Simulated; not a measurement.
## Nudged elastic band run: BH$_{6}$P

Input:

```yaml
crystal:
  periodic: [false, false, false]
  atoms:
    - { symbol: B, position_ang: [-0.029825, 0.800048, -0.146196] }
    - { symbol: H, position_ang: [-0.05303, 1.255996, 0.950988] }
    - { symbol: H, position_ang: [1.009039, 0.634869, -0.699161] }
    - { symbol: H, position_ang: [-1.04578, 0.512148, -0.691485] }
    - { symbol: P, position_ang: [0.22782, -3.39604, 1.198959] }
    - { symbol: H, position_ang: [-0.551674, -3.097276, 0.071311] }
    - { symbol: H, position_ang: [1.430028, -2.912189, 0.661541] }
    - { symbol: H, position_ang: [-0.089578, -2.219956, 1.896342] }
basis:
  gaussian: { orbitals: "6-31G*" }
hamiltonian:
  xc: hf
neb:
  order_check: false
  images: 5
  f_tol: 0.05
  max_iterations: 60
  final_atoms:
    - { symbol: B, position_ang: [0.19669914, -0.85937403, -0.51084296] }
    - { symbol: H, position_ang: [-0.45892473, 1.36928859, 2.78051001] }
    - { symbol: H, position_ang: [1.15607173, -0.16053506, -0.5240506] }
    - { symbol: H, position_ang: [-0.86066736, -0.41734409, -0.81998873] }
    - { symbol: P, position_ang: [0.31755059, -2.62324659, 0.1925728] }
    - { symbol: H, position_ang: [-0.55567512, -3.34775159, -0.62522501] }
    - { symbol: H, position_ang: [1.53619428, -3.0817916, -0.31817015] }
    - { symbol: H, position_ang: [-0.43424854, 0.69835436, 3.06749364] }
  initial_path:
    images:
      - { positions_ang: [[-0.029825, 0.800048, -0.146196], [-0.05303, 1.255996, 0.950988], [1.009039, 0.634869, -0.699161], [-1.04578, 0.512148, -0.691485], [0.22782, -3.39604, 1.198959], [-0.551674, -3.097276, 0.071311], [1.430028, -2.912189, 0.661541], [-0.089578, -2.219956, 1.896342]] }
      - { positions_ang: [[-0.02002407, 0.53492856, -0.09329079], [-0.03934412, 0.83238604, 1.15144285], [1.01752793, 0.42842166, -0.65765554], [-1.03932836, 0.34441159, -0.65771901], [0.18309499, -2.9636503, 1.02714925], [-0.58959134, -3.03560865, -0.01874971], [1.43491138, -2.7868184, 0.66930068], [-0.05024641, -1.77647049, 1.82182128]] }
      - { positions_ang: [[-0.01022314, 0.26980912, -0.04038559], [-0.02565824, 0.40877608, 1.35189769], [1.02601686, 0.22197431, -0.61615009], [-1.03287672, 0.17667519, -0.62395302], [0.13836998, -2.53126061, 0.8553395], [-0.62750868, -2.97394131, -0.10881041], [1.43979475, -2.6614478, 0.67706036], [-0.01091481, -1.33298499, 1.74730056]] }
      - { positions_ang: [[-0.00042221, 0.00468968, 0.01251962], [-0.01197236, -0.01483388, 1.55235254], [1.03450579, 0.01552697, -0.57464463], [-1.02642508, 0.00893878, -0.59018703], [0.09364497, -2.09887091, 0.68352975], [-0.66542602, -2.91227396, -0.19887112], [1.44467813, -2.5360772, 0.68482004], [0.02841678, -0.88949948, 1.67277983]] }
      - { positions_ang: [[0.06528491, -0.28333156, -0.16193458], [-0.16095648, 0.44654028, 1.96173836], [1.07502777, -0.04316037, -0.55777995], [-0.97117251, -0.13315551, -0.6667876], [0.16828017, -2.2736628, 0.51987743], [-0.62884239, -3.05743317, -0.34098908], [1.47518351, -2.717982, 0.35048997], [-0.12580499, -0.36021487, 2.13768444]] }
      - { positions_ang: [[0.13099203, -0.57135279, -0.33638877], [-0.3099406, 0.90791444, 2.37112419], [1.11554975, -0.10184772, -0.54091528], [-0.91591993, -0.2752498, -0.74338816], [0.24291538, -2.4484547, 0.35622512], [-0.59225875, -3.20259238, -0.48310704], [1.50568889, -2.8998868, 0.01615991], [-0.28002677, 0.16906975, 2.60258904]] }
      - { positions_ang: [[0.19669914, -0.85937403, -0.51084296], [-0.45892473, 1.36928859, 2.78051001], [1.15607173, -0.16053506, -0.5240506], [-0.86066736, -0.41734409, -0.81998873], [0.31755059, -2.62324659, 0.1925728], [-0.55567512, -3.34775159, -0.62522501], [1.53619428, -3.0817916, -0.31817015], [-0.43424854, 0.69835436, 3.06749364]] }
```

Command:

```bash
$ dft run input.yaml --threads 1 --pin off --max-ram 2048MiB --backend cpu --events-out ev --progress --plain --runs-dir out
```

Output, in part (warnings, iteration lines, the closing report on the highest movable image, with atoms numbered from 0):

```
NEB end point (image 0): max|allowed force component| = 4.610e-3 eV/Å (the criterion of neb.relax_end_points is 1.000e-2)
NEB end point (image 6): max|allowed force component| = 4.191e-3 eV/Å (the criterion of neb.relax_end_points is 1.000e-2)
NEB iter   1: max|band force component| = 5.130e0 eV/Å  barrier→ = 4.2749 eV  barrier← = 4.0804 eV  Δτ_max = 0.2000 Å  (178 SCF iters)
NEB iter   2: max|band force component| = 2.621e0 eV/Å  barrier→ = 3.0098 eV  barrier← = 2.8153 eV  Δτ_max = 0.2000 Å  (139 SCF iters)
NEB iter   3: max|band force component| = 1.891e0 eV/Å  barrier→ = 2.1891 eV  barrier← = 1.9946 eV  Δτ_max = 0.1982 Å  (127 SCF iters)
NEB iter   4: max|band force component| = 1.275e0 eV/Å  barrier→ = 1.7126 eV  barrier← = 1.5182 eV  Δτ_max = 0.0976 Å  (120 SCF iters)
NEB iter   5: max|band force component| = 1.221e0 eV/Å  barrier→ = 1.4145 eV  barrier← = 1.2200 eV  CI = image 3  Δτ_max = 0.1097 Å  (118 SCF iters)
NEB iter   6: max|band force component| = 1.844e0 eV/Å  barrier→ = 1.6583 eV  barrier← = 1.4639 eV  CI = image 3  Δτ_max = 0.1249 Å  (121 SCF iters)
NEB iter   7: max|band force component| = 9.297e-1 eV/Å  barrier→ = 1.7763 eV  barrier← = 1.5819 eV  CI = image 3  Δτ_max = 0.1094 Å  (120 SCF iters)
NEB iter   8: max|band force component| = 5.550e-1 eV/Å  barrier→ = 1.7259 eV  barrier← = 1.5314 eV  CI = image 3  Δτ_max = 0.0554 Å  (117 SCF iters)
NEB iter   9: max|band force component| = 1.217e-1 eV/Å  barrier→ = 1.7199 eV  barrier← = 1.5254 eV  CI = image 3  Δτ_max = 0.0898 Å  (118 SCF iters)
NEB iter  10: max|band force component| = 2.395e-1 eV/Å  barrier→ = 1.7161 eV  barrier← = 1.5216 eV  CI = image 3  Δτ_max = 0.0453 Å  (117 SCF iters)
NEB iter  11: max|band force component| = 1.587e-1 eV/Å  barrier→ = 1.7150 eV  barrier← = 1.5205 eV  CI = image 3  Δτ_max = 0.0452 Å  (113 SCF iters)
NEB iter  12: max|band force component| = 4.336e-2 eV/Å  barrier→ = 1.7114 eV  barrier← = 1.5169 eV  CI = image 3  Δτ_max = 0.0653 Å  (116 SCF iters)
NEB iter  13: max|band force component| = 5.836e-2 eV/Å  barrier→ = 1.7062 eV  barrier← = 1.5117 eV  CI = image 3  Δτ_max = 0.0327 Å  (22 SCF iters)
NEB iter  14: max|band force component| = 4.811e-2 eV/Å  barrier→ = 1.7036 eV  barrier← = 1.5091 eV  CI = image 3  Δτ_max = 0.0327 Å  (117 SCF iters)
NEB iter  15: max|band force component| = 6.164e-2 eV/Å  barrier→ = 1.7010 eV  barrier← = 1.5065 eV  CI = image 3  Δτ_max = 0.0655 Å  (24 SCF iters)
NEB iter  16: max|band force component| = 6.062e-2 eV/Å  barrier→ = 1.6966 eV  barrier← = 1.5021 eV  CI = image 3  Δτ_max = 0.0656 Å  (115 SCF iters)
NEB iter  17: max|band force component| = 1.849e-1 eV/Å  barrier→ = 1.6935 eV  barrier← = 1.4991 eV  CI = image 3  Δτ_max = 0.0327 Å  (115 SCF iters)
NEB iter  18: max|band force component| = 1.050e-1 eV/Å  barrier→ = 1.6926 eV  barrier← = 1.4981 eV  CI = image 3  Δτ_max = 0.0331 Å  (117 SCF iters)
NEB iter  19: max|band force component| = 1.081e-1 eV/Å  barrier→ = 1.6921 eV  barrier← = 1.4977 eV  CI = image 3  Δτ_max = 0.0164 Å  (116 SCF iters)
NEB iter  20: max|band force component| = 3.407e-2 eV/Å  barrier→ = 1.6922 eV  barrier← = 1.4977 eV  CI = image 3  Δτ_max = 0.0000 Å  (249 SCF iters)
Total energy: -10034.90383998 eV, -368.7759142170 hartree
Atom 0 at    -0.041517    -0.282581     0.190724 Å, force    -0.023497    -0.003461     0.012675 eV/Å
Atom 1 at     0.100765     0.398059     1.242777 Å, force    -0.002380     0.001614    -0.003496 eV/Å
Atom 2 at     0.914718    -0.115112    -0.485874 Å, force     0.002151    -0.005549    -0.000319 eV/Å
Atom 3 at    -1.176959    -0.140537    -0.125508 Å, force     0.002219     0.013002    -0.001021 eV/Å
Atom 4 at    -0.063312    -2.364681     0.807960 Å, force     0.032204     0.021737    -0.004151 eV/Å
Atom 5 at    -0.279924    -2.649046    -0.541960 Å, force     0.000324    -0.001866    -0.000676 eV/Å
Atom 6 at     1.320588    -2.583080     0.777237 Å, force    -0.002728    -0.029283     0.002852 eV/Å
Atom 7 at     0.122641    -0.685422     1.376943 Å, force    -0.008293     0.003807    -0.005865 eV/Å
Dipole moment:     0.144780    -0.079846     0.110648 e Å
```

The forces met the threshold. The band force fell under the threshold earlier too, but the program's further tests of the path sent the band on. Neighbouring images differ by up to 1.5 eV, so the band resolves the path poorly. A vibrational analysis at the climbing image gives one clearly imaginary mode, 1377i cm⁻¹: a first-order saddle point. The orbitals stay closed-shell, which can raise the energy where a bond breaks towards radicals; this wasn't checked here.

Final band (atoms are numbered from 1 in the order of the input):

```tsv
image	path coordinate (Å)	energy (eV)	B1–H2 (Å)	P5–H8 (Å)	B1–P5 (Å)
0	0.00	0.00	1.19	1.40	4.41
1	1.00	0.01	1.19	1.40	3.73
2	2.01	0.22	1.19	1.41	3.01
3	3.02	1.69	1.26	1.78	2.17
4	4.26	0.53	2.20	2.69	1.94
5	5.50	0.22	3.04	3.49	1.90
6	6.74	0.19	4.03	4.46	1.90
```

The run took 45 s on 1 thread of Arm Neoverse V1, with other jobs on the host, peak memory 0.089 GiB.
